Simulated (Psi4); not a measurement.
# wB97X-D/def2-TZVPD (sweep point 3) run of BH2F (SMILES BF)

What is the vertical ionisation energy of BH2F at wB97X-D/def2-TZVPD (sweep point 3)? 

Program for the calculation: Psi4 1.11.

4 further runs of the same task are left out: 4 set aside as unsound or not needed.

### Step 1. The structure to begin with

BH2F has 4 atoms, charge 0, and is taken as a singlet. As SMILES, `BF`. The coordinates come from a PBE0-D4/def2-TZVP relaxation.

Bond lengths: B1–F2 1.317 Å, B1–H3 1.197 Å, B1–H4 1.198 Å. Angles: F2–B1–H3 117.8°, F2–B1–H4 117.8°, H3–B1–H4 124.4°.

### Step 2. A single-point energy at wB97X-D/def2-TZVPD (sweep point 3)

File bfh2.dat:

```
memory 1600 MB

molecule {
  B     -0.027300    -0.004000    -0.030800
  F      1.061200    -0.296700     0.649900
  H     -1.012500    -0.649100     0.186200
  H      0.034200     0.889600    -0.825600
  symmetry c1
}

set basis def2-TZVPD
set puream true
set scf_type pk
set dft_radial_points 35
set dft_spherical_points 110

energy("wb97x-d")
```

Launch:

```sh
$ psi4 -n 1 bfh2.dat bfh2.out
```

bfh2.out:

```text
[...]
  Running in c1 symmetry.
[...]
  Nuclear repulsion =   27.175758468175218
[...]
  Multiplicity = 1
[...]
  Nalpha       = 8
  Nbeta        = 8
[...]
    Number of basis functions: 95
[...]
   @RKS iter   1:  -125.91204194213562   -6.61694e-01   3.55366e-03 ADIIS/DIIS
[...]
   @RKS iter   7:  -125.94560352212440   -3.40219e-08   4.44366e-07 DIIS
[...]
    Orbital Energies [Eh]
    ---------------------
    Doubly Occupied:
       1A    -24.826437     2A     -6.916724     3A     -1.328241
       4A     -0.662758     5A     -0.575986     6A     -0.558067
       7A     -0.541754     8A     -0.415958
[...]
  @RKS Final Energy:  -125.94560352212440
   => Energetics <=
    Nuclear Repulsion Energy =             27.1757584681752178
    One-Electron Energy =                -227.3433208151841427
    Two-Electron Energy =                  84.8569661221895757
    DFT Exchange-Correlation Energy =     -10.6346698861870248
    Empirical Dispersion Energy =          -0.0003374111180256
    VV10 Nonlocal Energy =                  0.0000000000000000
    Total Energy =                       -125.9456035221244008
[...]
 Multipole Moments:
 ------------------------------------------------------------------------------------
     Multipole            Electronic (a.u.)      Nuclear  (a.u.)        Total (a.u.)
 ------------------------------------------------------------------------------------
 L = 1.  Multiply by 2.5417464519 to convert [e a0] to [Debye]
 Dipole X            :          1.6319419           -1.8791707           -0.2472288
 Dipole Y            :         -0.4390060            0.5054210            0.0664150
 Dipole Z            :          1.0207680           -1.1752995           -0.1545315
 Magnitude           :                                                    0.2990201
[...]
```

Wall time 6 s (1 thread of AMD EPYC 7R13 (Zen 3), shared host); peak memory 0.46 GiB.

### Step 3. The doublet cation, same level

File job.inp:

```
memory 1600 mb

molecule {
  1 2
  B     -0.027300    -0.004000    -0.030800
  F      1.061200    -0.296700     0.649900
  H     -1.012500    -0.649100     0.186200
  H      0.034200     0.889600    -0.825600
  symmetry c1
}

set basis def2-TZVPD
set reference uks
set puream true
set scf_type pk
set dft_radial_points 35
set dft_spherical_points 110
set maxiter 100

result, w = energy("wb97x-d", return_wfn=True)
```

Launch:

```sh
$ psi4 -n 1 job.inp job.out
```

job.out:

```text
[...]
  Running in c1 symmetry.
[...]
  Nuclear repulsion =   27.175758468175218
[...]
  Multiplicity = 2
[...]
  Nalpha       = 8
  Nbeta        = 7
[...]
    Number of basis functions: 95
[...]
   @UKS iter   1:  -125.46082372306900   -2.10476e-01   2.38677e-03 ADIIS/DIIS
[...]
   @UKS iter   9:  -125.48547613699569   -1.41177e-08   3.13933e-07 DIIS
[...]
   @S^2 Observed:                7.561474723E-01
[...]
    Orbital Energies [Eh]
    ---------------------
    Alpha Occupied:
       1A    -25.198464     2A     -7.289365     3A     -1.680267
       4A     -1.010043     5A     -0.941657     6A     -0.907858
       7A     -0.892413     8A     -0.798782
    Alpha Virtual:
       9A     -0.277077    10A     -0.124394    11A     -0.104921
      12A     -0.077779    13A     -0.065880    14A     -0.023637
      15A     -0.021352    16A     -0.013179    17A     -0.013060
      18A      0.014840    19A      0.023364    20A      0.055165
      21A      0.064447    22A      0.069992    23A      0.090554
      24A      0.109876    25A      0.112103    26A      0.142091
[...]
  @UKS Final Energy:  -125.48547613699569
   => Energetics <=
    Nuclear Repulsion Energy =             27.1757584681752178
    One-Electron Energy =                -221.7555987535423867
    Two-Electron Energy =                  79.5078432546215055
    DFT Exchange-Correlation Energy =     -10.4131416951319959
    Empirical Dispersion Energy =          -0.0003374111180256
    VV10 Nonlocal Energy =                  0.0000000000000000
    Total Energy =                       -125.4854761369956861
[...]
 Multipole Moments:
 ------------------------------------------------------------------------------------
     Multipole            Electronic (a.u.)      Nuclear  (a.u.)        Total (a.u.)
 ------------------------------------------------------------------------------------
 L = 1.  Multiply by 2.5417464519 to convert [e a0] to [Debye]
 Dipole X            :          0.4940480           -1.8791707           -1.3851227
 Dipole Y            :         -0.1328415            0.5054210            0.3725795
 Dipole Z            :          0.3089940           -1.1752995           -0.8663055
 Magnitude           :                                                    1.6756687
[...]
```

It took 7.2 s on 1 thread of AMD EPYC 7R13 (Zen 3), shared host; peak memory 0.47 GiB.

### Step 4. Results

Level: wB97X-D/def2-TZVPD (sweep point 3).

```
                                          quantity          value
                        singlet BH2F: total energy  -125.94560 Eh
                       singlet BH2F: dipole moment         0.76 D
                         singlet BH2F: HOMO energy      -11.32 eV
                         singlet BH2F: LUMO energy        0.72 eV
                       singlet BH2F: HOMO–LUMO gap       12.04 eV
                   singlet BH2F: dispersion energy   -0.89 kJ/mol
                      doublet cation: total energy  -125.48548 Eh
doublet cation: HOMO energy (highest over α and β)      -21.74 eV
 doublet cation: LUMO energy (lowest over α and β)      -13.76 eV
                 doublet cation: dispersion energy   -0.89 kJ/mol
                              doublet cation: ⟨S²⟩          0.756
vertical ionisation energy (to the doublet cation)      12.521 eV
```

The vertical ionisation energy comes to 12.52 eV (289 kcal/mol). The negative HOMO energy of the first species, 11.32 eV, lies 1.20 eV below that difference.
